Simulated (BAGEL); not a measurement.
# doublet BH−: levels of theory compared

We compute a comparison of 4 runs (UHF/3-21G, ROHF/6-31G*, ROHF/def2-TZVPPD, UHF/def2-TZVPPD) of doublet BH−. 

The results are computed with BAGEL 1.2.2.

### 1 The molecule

BH− has 2 atoms, charge -1, and is taken as a doublet. SMILES of the parent species: `[BH]`. The bond length is the one measured for the parent species. That shape belongs to the parent species and isn't relaxed for this state.

Bond lengths: B1–H2 1.232 Å.

### 2 A single-point energy at UHF/3-21G (density fitting with qzvpp-jkfit) (run 1)

job.json reads:

```json
{ "bagel" : [

{
  "title" : "molecule",
  "basis" : "3-21g",
  "df_basis" : "qzvpp-jkfit",
  "angstrom" : "true",
  "geometry" : [
    { "atom" : "B", "xyz" : [    0.000000,    0.000000,    0.000000 ] },
    { "atom" : "H", "xyz" : [    0.000000,    0.000000,    1.232400 ] }
  ]
},
{
  "title" : "uhf",
  "charge" : -1,
  "nopen" : 1
},
{
  "title" : "print",
  "file" : "orbitals.molden",
  "orbitals" : "true"
}

]}
```

The run is started by

```
$ BAGEL_NUM_THREADS=1 BAGEL job.json > job.out
```

Standard output:

```text
* using 1 threads per process

  ===============================================================
  ===============================================================

  *** Geometry ***

  { "atom" : "B", "xyz" : [      0.000000,      0.000000,      0.000000 ] },
  { "atom" : "H", "xyz" : [      0.000000,      0.000000,      2.328898 ] },

  Number of auxiliary basis functions:       93

  Since a DF basis is specified, we compute 2- and 3-index integrals:
    o Being stored without compression. Storage requirement is 0.000 GB

  Number of basis functions:       11
  Number of electrons      :        6

    * METHOD: MOLECULE                             0.02

  *** Open-shell HF ***

  === Nuclear Repulsion ===
     2.1469377259

      * DIIS with orbital gradients will be used.

  === UHF iteration (3-21g) ===
      0        -24.91115777          0.03806337           0.00
      1        -24.92596826          0.00789314           0.00
      2        -24.92685345          0.00240635           0.00
      3        -24.92700268          0.00033416           0.00
      4        -24.92701335          0.00010332           0.00
      5        -24.92701522          0.00002041           0.00
      6        -24.92701527          0.00000171           0.00
      7        -24.92701527          0.00000037           0.00
      8        -24.92701527          0.00000011           0.00
      9        -24.92701527          0.00000005           0.00
     10        -24.92701527          0.00000001           0.00
    * SCF iteration converged.

    * S^2 (UHF) is 0.7548

    * Permanent dipole moment:
           (    0.000000,     0.000000,    -0.842289) a.u.

    * METHOD: UHF                                  0.03

    * METHOD: PRINT                                0.00

  ===============================================================
```

It took 0.18 s on 1 thread of Arm Neoverse V1, shared host.

### 3 A single-point energy at ROHF/6-31G(d) (density fitting with qzvpp-jkfit, spherical functions) (run 2)

input.json reads:

```json
{ "bagel" : [

{
  "title" : "molecule",
  "basis" : "6-31gs.json",
  "df_basis" : "qzvpp-jkfit",
  "angstrom" : true,
  "geometry" : [
    { "atom" : "B", "xyz" : [       0.000000,       0.000000,       0.000000 ] },
    { "atom" : "H", "xyz" : [       0.000000,       0.000000,       1.232400 ] }
  ]
},

{ "title" : "rohf", "charge" : -1, "nopen" : 1 },

{ "title" : "print", "file" : "orbitals.molden", "orbitals" : true }

]}
```

The basis set 6-31G* is read from a file made from the Basis Set Exchange's data (not shown).

The run is started by

```
$ BAGEL_NUM_THREADS=1 BAGEL input.json > input.out
```

Standard output:

```text
* using 1 threads per process

  ===============================================================
  ===============================================================

  *** Geometry ***

  { "atom" : "B", "xyz" : [      0.000000,      0.000000,      0.000000 ] },
  { "atom" : "H", "xyz" : [      0.000000,      0.000000,      2.328898 ] },

  Number of auxiliary basis functions:       93

  Since a DF basis is specified, we compute 2- and 3-index integrals:
    o Being stored without compression. Storage requirement is 0.000 GB

  Number of basis functions:       16
  Number of electrons      :        6

    * METHOD: MOLECULE                             0.01

  *** Open-shell HF ***

  === Nuclear Repulsion ===
     2.1469377259

      * DIIS with orbital gradients will be used.

  === ROHF iteration (6-31gs.json) ===
      0        -25.03094357          0.03135614           0.00
      1        -25.05549245          0.00676729           0.00
      2        -25.05647963          0.00208480           0.00
      3        -25.05661623          0.00029429           0.00
      4        -25.05661536          0.00004050           0.00
      5        -25.05661470          0.00000540           0.00
      6        -25.05661465          0.00000159           0.00
      7        -25.05661465          0.00000028           0.00
      8        -25.05661465          0.00000002           0.00
      9        -25.05661465          0.00000000           0.00
    * SCF iteration converged.

    * S^2 (ROHF) is 0.7500

    * Permanent dipole moment:
           (    0.000000,     0.000000,    -0.746804) a.u.

    * METHOD: ROHF                                 0.03

    * METHOD: PRINT                                0.00

  ===============================================================
```

It took 0.16 s on 1 thread of Arm Neoverse V1, shared host.

### 4 The energy at ROHF/def2-TZVPPD (density fitting with qzvpp-jkfit) (run 3)

input.json reads:

```json
{ "bagel": [

{
  "title": "molecule",
  "basis": "def2-tzvppd.json",
  "df_basis": "qzvpp-jkfit",
  "angstrom": true,
  "geometry": [
    { "atom": "B", "xyz": [    0.000000,    0.000000,    0.000000 ] },
    { "atom": "H", "xyz": [    0.000000,    0.000000,    1.232400 ] }
  ]
},
{
  "title": "rohf",
  "charge": -1,
  "nopen": 1
},
{
  "title": "print",
  "file": "orbitals.molden",
  "orbitals": true
}

]}
```

The basis set def2-TZVPPD is read from a file made from the Basis Set Exchange's data (not shown).

The run is started by

```
$ BAGEL_NUM_THREADS=1 BAGEL input.json > input.out
```

Standard output:

```text
* using 1 threads per process

  ===============================================================
  ===============================================================

  *** Geometry ***

  { "atom" : "B", "xyz" : [      0.000000,      0.000000,      0.000000 ] },
  { "atom" : "H", "xyz" : [      0.000000,      0.000000,      2.328898 ] },

  Number of auxiliary basis functions:       93

  Since a DF basis is specified, we compute 2- and 3-index integrals:
    o Being stored without compression. Storage requirement is 0.002 GB

  Number of basis functions:       54
  Number of electrons      :        6

    * METHOD: MOLECULE                             0.02

  *** Open-shell HF ***

  === Nuclear Repulsion ===
     2.1469377259

      * DIIS with orbital gradients will be used.

  === ROHF iteration (def2-tzvppd.json) ===
      0        -25.07730500          0.01982520           0.00
      1        -25.10398661          0.00660646           0.00
      2        -25.10685744          0.00235105           0.00
      3        -25.10762959          0.00071634           0.00
      4        -25.10770624          0.00019461           0.00
      5        -25.10771823          0.00002755           0.00
      6        -25.10771657          0.00001324           0.00
      7        -25.10771642          0.00000473           0.00
      8        -25.10771632          0.00000106           0.00
      9        -25.10771629          0.00000032           0.00
     10        -25.10771629          0.00000008           0.00
     11        -25.10771629          0.00000002           0.00
     12        -25.10771629          0.00000000           0.00
    * SCF iteration converged.

    * S^2 (ROHF) is 0.7500

    * Permanent dipole moment:
           (   -0.000000,    -0.000000,    -1.011398) a.u.

    * METHOD: ROHF                                 0.07

    * METHOD: PRINT                                0.01

  ===============================================================
```

Run time: 0.22 s. Hardware: 1 thread of Arm Neoverse V1, shared host.

### 5 A single-point energy at UHF/def2-TZVPPD (density fitting with qzvpp-jkfit) (run 4)

input.json reads:

```json
{ "bagel" : [

{
  "title" : "molecule",
  "basis" : "def2-tzvppd.json",
  "df_basis" : "qzvpp-jkfit",
  "angstrom" : "true",
  "geometry" : [
    { "atom" : "B", "xyz" : [       0.000000,       0.000000,       0.000000 ] },
    { "atom" : "H", "xyz" : [       0.000000,       0.000000,       1.232400 ] }
  ]
},

{ "title" : "uhf", "charge" : -1, "nopen" : 1 },

{ "title" : "print", "file" : "orbitals.molden", "orbitals" : "true" }

]}
```

The basis set def2-TZVPPD is read from a file made from the Basis Set Exchange's data (not shown).

The run is started by

```
$ BAGEL_NUM_THREADS=1 BAGEL input.json > input.out
```

Standard output:

```text
* using 1 threads per process

  ===============================================================
  ===============================================================

  *** Geometry ***

  { "atom" : "B", "xyz" : [      0.000000,      0.000000,      0.000000 ] },
  { "atom" : "H", "xyz" : [      0.000000,      0.000000,      2.328898 ] },

  Number of auxiliary basis functions:       93

  Since a DF basis is specified, we compute 2- and 3-index integrals:
    o Being stored without compression. Storage requirement is 0.002 GB

  Number of basis functions:       54
  Number of electrons      :        6

    * METHOD: MOLECULE                             0.02

  *** Open-shell HF ***

  === Nuclear Repulsion ===
     2.1469377259

      * DIIS with orbital gradients will be used.

  === UHF iteration (def2-tzvppd.json) ===
      0        -25.07730500          0.01982520           0.00
      1        -25.10652724          0.00664512           0.00
      2        -25.11005534          0.00237904           0.00
      3        -25.11105758          0.00072487           0.00
      4        -25.11120751          0.00021939           0.00
      5        -25.11124794          0.00007922           0.00
[... 8 lines of this table left out ...]
     14        -25.11126764          0.00000001           0.00
     15        -25.11126764          0.00000001           0.00
    * SCF iteration converged.

    * S^2 (UHF) is 0.7684

    * Permanent dipole moment:
           (    0.000000,     0.000000,    -1.037055) a.u.

    * METHOD: UHF                                  0.08

    * METHOD: PRINT                                0.01

  ===============================================================
```

Wall time 0.22 s (1 thread of Arm Neoverse V1, shared host).

### 6 The series

| run | level | energy (Eh) | ⟨S²⟩ | wall time |
| --- | --- | --- | --- | --- |
| 1 | UHF/3-21G (density fitting with qzvpp-jkfit) | -24.927015 | 0.755 | 0.18 s |
| 2 | ROHF/6-31G* (density fitting with qzvpp-jkfit, spherical functions) | -25.056615 | 0.750 | 0.16 s |
| 3 | ROHF/def2-TZVPPD (density fitting with qzvpp-jkfit) | -25.107716 | 0.750 | 0.22 s |
| 4 | UHF/def2-TZVPPD (density fitting with qzvpp-jkfit) | -25.111268 | 0.768 | 0.22 s |

### 7 Summary of results

```
           quantity         value
run 4: total energy  -25.11127 Eh
        run 4: ⟨S²⟩         0.768
```

**Reading.** Over the runs the total energy spans 5.014 eV. All runs together took 0.78 s, the longest 0.22 s.
